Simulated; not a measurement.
Input file for the program: R-r2SCAN/def2-TZVPPD on H2O (SMILES O) with ghost functions, monomers drawn apart or pushed together. Files ending in .json are basis or fitting sets from the Basis Set Exchange.

Input:
```yaml
crystal:
  periodic: [false, false, false]
  atoms:
    - {symbol: O, position_ang: [0.26205478, -0.12402169, 0.40074233]}
    - {symbol: H, position_ang: [-0.65296147, 0.03343400, 0.14498794]}
    - {symbol: H, position_ang: [0.70210854, 0.72734177, 0.30543592]}
basis:
  gaussian:
    orbitals: def2-TZVPPD.json
    ghost_atoms:
      - {symbol: Ge, position_ang: [-0.22721560, -0.04566943, 4.13399150]}
      - {symbol: H, position_ang: [-0.45714185, 0.03815487, 5.65555164]}
      - {symbol: H, position_ang: [-0.65693078, 1.29234918, 3.51075974]}
      - {symbol: H, position_ang: [-1.08030754, -1.18520589, 3.56408747]}
      - {symbol: H, position_ang: [1.26089994, -0.29592448, 3.86561213]}
hamiltonian:
  xc: {name: r2SCAN}
scf: {lower_state_search: off}
```

The log:

```
WARN dft: RAYON_NUM_THREADS=2 ignored (pool sized by the plan → 2); use --threads N
Functional definition: r2SCAN
these checks for a lower state are left out or cut short: stability, starts, cluster_reference, orbital_swaps, neighbouring_geometries, increment
integrals: 0.09 GiB planned
878 factors; their error is unknown
mean field: 0.68 GiB planned
mean field evaluation 1: about -2074.8453 eV, gradient 5.5e1 eV
mean field evaluation 2: about -2060.4294 eV, gradient 1.0e2 eV
mean field evaluation 4: about -2079.6471 eV, gradient 8.6e-1 eV
mean field evaluation 8: about -2079.6448 eV, gradient 2.3e-1 eV
mean field -2079.64482656 eV, -76.4255377422 hartree, gradient 6.1e-6 eV, S^2 0.000000; 0 other end points of the search recorded, 0 dependent functions left out
reference -2079.64484011 eV, -76.4255382401 hartree; 5, 5 occupied and 191, 191 virtual orbitals, 878 factors
Total energy: -2079.64484011 eV, -76.4255382401 hartree
Checks for a lower state left out: stability, starts, cluster_reference, orbital_swaps, neighbouring_geometries, increment
```

The calculation finished and met its thresholds.

Cost: about 1.0 core-seconds (a rough figure).
